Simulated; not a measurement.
TlBiS$_{2}$:
```cif
data_Bi3S6Tl3
_chemical_formula_sum 'Tl3 Bi3 S6'
_space_group_name_H-M_alt 'R-3m :H'
_space_group_IT_number 166
_space_group_name_Hall '-R 3 2"'
_cell_length_a 4.05308
_cell_length_b 4.05308
_cell_length_c 21.29378
_cell_angle_alpha 90.000
_cell_angle_beta 90.000
_cell_angle_gamma 120.000
loop_
_atom_site_label
_atom_site_type_symbol
_atom_site_symmetry_multiplicity
_atom_site_Wyckoff_symbol
_atom_site_fract_x
_atom_site_fract_y
_atom_site_fract_z
_atom_site_occupancy
Tl1 Tl 3 b 0.00000 0.00000 0.50000 1
Bi1 Bi 3 a 0.00000 0.00000 0.00000 1
S1 S 6 c 0.00000 0.00000 0.26004 1
```
(The calculation used a cell of 4 atoms; values per cell refer to that cell.)

Relaxed with LDA.

### Question
Tabulate the valence density and the electron localisation function along the shortest Bi–S contact (2.81 Å), plane-wave PAW LDA.

### Answer


```csv
distance from Bi (Å),density (e/Å³),ELF
0.28,6.86,0.09
0.42,5.67,0.13
0.56,4.26,0.26
0.70,2.71,0.40
0.84,1.39,0.45
0.98,0.73,0.41
1.13,0.48,0.34
1.27,0.35,0.30
1.41,0.32,0.36
1.55,0.34,0.52
1.69,0.44,0.70
1.83,0.60,0.82
1.97,0.82,0.86
2.11,1.05,0.84
2.25,1.16,0.75
2.39,1.01,0.48
2.53,0.60,0.13
```

The density is the valence pseudo-density with augmentation charge, so density and ELF within about 1 Å of a nucleus are not all-electron values.

A phase with this formula and space group has been measured at room temperature (as given in COD 2209681: Acta Crystallographica Section E 62, i163 (2006)). The LDA relaxation kept the symmetry of its start; its stability against distortions is not shown here. A crystal of weakly bound units computed without a dispersion correction: the cell and the soft elastic constants depend strongly on that. Scalar-relativistic: spin–orbit coupling is off unless named, which matters more the heavier the elements.

Potentials: the later of the program's two PAW sets.
